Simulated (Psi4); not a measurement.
# HNO2 (nitrous acid) at B3LYP/6-311+G(d,p) (ints tolerance 1e-12, sweep point 6)

What is the vertical ionisation energy of HNO2 (nitrous acid) at B3LYP/6-311+G** (ints tolerance 1e-12, sweep point 6)? The job is set up through a Python script.

The calculation is run with Psi4 1.11.

4 further runs of the same task are left out: 4 set aside as unsound or not needed.

### 1 The structure to begin with

The species is HNO2 (4 atoms), meant as a singlet with charge 0. SMILES: `O=NO`. The shape is that of a GFN2-xTB optimisation.

Bond lengths: O1–N2 1.181 Å, N2–O3 1.392 Å, O3–H4 0.968 Å. Angles: O1–N2–O3 113.7°, N2–O3–H4 106.9°.

### 2 The energy at B3LYP/6-311+G(d,p) (ints tolerance 1e-12, sweep point 6)

hno2.py reads:

```python
import psi4

psi4.set_memory('1600 MB')
psi4.set_num_threads(1)
psi4.set_output_file('run.log', False)

molecule = psi4.geometry("""
0 1
O      0.80256669     0.08634159     2.78037294
N      0.60340845    -0.77747112     0.73185313
O     -0.67514245     0.78595599    -0.95499199
H     -0.73081378    -0.09482646    -2.55723408
units au
symmetry c1
""")

options = {'basis': '6-311+G**', 'puream': True, 'scf_type': 'direct', 'dft_radial_points': 99, 'dft_spherical_points': 590, 'ints_tolerance': 1e-12, 'maxiter': 60}
psi4.set_options(options)

energy_value, wavefunction = psi4.energy('b3lyp', return_wfn=True)
print(f'total energy {energy_value:.8f} hartree = {energy_value * 27.211386:.5f} eV')
for k, v in sorted(psi4.core.scalar_variables().items()):
    print(f'{k:45s} {v:18.10f}')
```

Command:

```console
python hno2.py
```

run.log:

```text
[...]
  Running in c1 symmetry.
[...]
  Nuclear repulsion =   69.815417200840841
[...]
  Multiplicity = 1
[...]
  Nalpha       = 12
  Nbeta        = 12
[...]
    Number of basis functions: 72
[...]
   @DF-RKS iter   1:  -205.63889860313802   -2.79758e-01   8.76975e-03 DIIS/ADIIS
[...]
   @RKS iter  11:  -205.77019420758239   -2.67787e-09   1.69331e-07 DIIS
[...]
    Orbital Energies [Eh]
    ---------------------
    Doubly Occupied:
       1A    -19.217962     2A    -19.214232     3A    -14.512642
       4A     -1.245312     5A     -1.087673     6A     -0.715448
       7A     -0.587255     8A     -0.526626     9A     -0.523287
      10A     -0.431064    11A     -0.374276    12A     -0.294861
[...]
  @RKS Final Energy:  -205.77019420758239
   => Energetics <=
    Nuclear Repulsion Energy =             69.8154172008408409
    One-Electron Energy =                -419.5685080328448180
    Two-Electron Energy =                 163.6694772517079457
    DFT Exchange-Correlation Energy =     -19.6865806272863750
    Empirical Dispersion Energy =           0.0000000000000000
    VV10 Nonlocal Energy =                  0.0000000000000000
    Total Energy =                       -205.7701942075823922
[...]
 Multipole Moments:
 ------------------------------------------------------------------------------------
     Multipole            Electronic (a.u.)      Nuclear  (a.u.)        Total (a.u.)
 ------------------------------------------------------------------------------------
 L = 1.  Multiply by 2.5417464519 to convert [e a0] to [Debye]
 Dipole X            :          0.3447731           -0.4668098           -0.1220367
 Dipole Y            :         -0.2293407           -0.0751991           -0.3045397
 Dipole Z            :          0.7647513           -1.6570138           -0.8922625
 Magnitude           :                                                    0.9506681
[...]
```

On the terminal:

```text
total energy -205.77019421 hartree = -5599.29218 eV
CURRENT ENERGY                                   -205.7701942076
CURRENT REFERENCE ENERGY                         -205.7701942076
DD SOLVATION ENERGY                                 0.0000000000
DFT FUNCTIONAL TOTAL ENERGY                      -205.7701942076
DFT TOTAL ENERGY                                 -205.7701942076
DFT VV10 ENERGY                                     0.0000000000
DFT XC ENERGY                                     -19.6865806273
GRID ELECTRONS ALPHA                               11.9999999759
GRID ELECTRONS BETA                                11.9999999759
GRID ELECTRONS TOTAL                               23.9999999518
NUCLEAR REPULSION ENERGY                           69.8154172008
ONE-ELECTRON ENERGY                              -419.5685080328
PCM POLARIZATION ENERGY                             0.0000000000
PE ENERGY                                           0.0000000000
SCF ITERATION ENERGY                             -205.7701942076
SCF ITERATIONS                                     11.0000000000
SCF TOTAL ENERGY                                 -205.7701942076
TWO-ELECTRON ENERGY                               163.6694772517
XC GRID RADIAL POINTS                              99.0000000000
XC GRID SPHERICAL POINTS                          590.0000000000
XC GRID TOTAL POINTS                           227946.0000000000
```

Wall time 9.6 s (1 thread of Intel Xeon Platinum 8259CL at 2.50GHz (Skylake/Cascade Lake), shared host); peak memory 0.64 GiB.

### 3 The doublet cation, same level

calc.py reads:

```python
import psi4

psi4.set_memory(1600000000)
psi4.set_num_threads(1)
psi4.set_output_file('run.log', False)

m = psi4.geometry("""
1 2
O      0.80256669     0.08634159     2.78037294
N      0.60340845    -0.77747112     0.73185313
O     -0.67514245     0.78595599    -0.95499199
H     -0.73081378    -0.09482646    -2.55723408
units bohr
symmetry c1
""")

options = {'basis': '6-311+G**', 'reference': 'uks', 'puream': True, 'scf_type': 'direct', 'dft_radial_points': 99, 'dft_spherical_points': 590, 'ints_tolerance': 1e-12, 'maxiter': 150}
psi4.set_options(options)

result, w = psi4.energy("B3LYP", return_wfn=True)
print(f'B3LYP energy: {result:.10f} Eh')
```

Command:

```console
python calc.py
```

run.log:

```text
[...]
  Running in c1 symmetry.
[...]
  Nuclear repulsion =   69.815417200840841
[...]
  Multiplicity = 2
[...]
  Nalpha       = 12
  Nbeta        = 11
[...]
    Number of basis functions: 72
[...]
   @DF-UKS iter   1:  -205.26598624910432    9.31539e-02   7.04800e-03 DIIS/ADIIS
[...]
   @UKS iter  15:  -205.35574501853969   -3.18417e-09   5.58102e-08 DIIS
[...]
   @S^2 Observed:                7.575120722E-01
[...]
    Orbital Energies [Eh]
    ---------------------
    Alpha Occupied:
       1A    -19.638111     2A    -19.578605     3A    -14.900251
       4A     -1.622986     5A     -1.442428     6A     -1.069799
       7A     -0.954361     8A     -0.889880     9A     -0.877038
      10A     -0.789339    11A     -0.710918    12A     -0.685583
    Alpha Virtual:
      13A     -0.457275    14A     -0.256566    15A     -0.209304
      16A     -0.141898    17A     -0.107118    18A     -0.102683
      19A     -0.078933    20A     -0.036762    21A     -0.017476
      22A     -0.017245    23A      0.010140    24A      0.014558
      25A      0.023117    26A      0.075849    27A      0.112615
[...]
  @UKS Final Energy:  -205.35574501853969
   => Energetics <=
    Nuclear Repulsion Energy =             69.8154172008408409
    One-Electron Energy =                -411.0392534740853989
    Two-Electron Energy =                 155.2187228330711832
    DFT Exchange-Correlation Energy =     -19.3506315783663148
    Empirical Dispersion Energy =           0.0000000000000000
    VV10 Nonlocal Energy =                  0.0000000000000000
    Total Energy =                       -205.3557450185396931
[...]
 Multipole Moments:
 ------------------------------------------------------------------------------------
     Multipole            Electronic (a.u.)      Nuclear  (a.u.)        Total (a.u.)
 ------------------------------------------------------------------------------------
 L = 1.  Multiply by 2.5417464519 to convert [e a0] to [Debye]
 Dipole X            :          0.4018061           -0.4668098           -0.0650037
 Dipole Y            :         -0.3573913           -0.0751991           -0.4325904
 Dipole Z            :          0.7460241           -1.6570138           -0.9109897
 Magnitude           :                                                    1.0105751
[...]
```

Standard output:

```text
B3LYP energy: -205.3557450185 Eh
```

Run time: 19 s. Hardware: 1 thread of Intel Xeon Platinum 8259CL at 2.50GHz (Skylake/Cascade Lake), shared host; peak memory 0.64 GiB.

### 4 What came out

Level: B3LYP/6-311+G** (ints tolerance 1e-12, sweep point 6).

| quantity | value |
| --- | --- |
| singlet HNO2: total energy | -205.77019 Eh |
| singlet HNO2: dipole moment | 2.42 D |
| singlet HNO2: HOMO energy | -8.02 eV |
| singlet HNO2: LUMO energy | -2.78 eV |
| singlet HNO2: HOMO–LUMO gap | 5.25 eV |
| doublet cation: total energy | -205.35575 Eh |
| doublet cation: HOMO energy (highest over α and β) | -18.66 eV |
| doublet cation: LUMO energy (lowest over α and β) | -14.59 eV |
| doublet cation: ⟨S²⟩ | 0.758 |
| vertical ionisation energy (to the doublet cation) | 11.278 eV |

The vertical ionisation energy comes to 11.28 eV (260 kcal/mol). The negative HOMO energy of the first species, 8.02 eV, lies 3.25 eV below that difference.
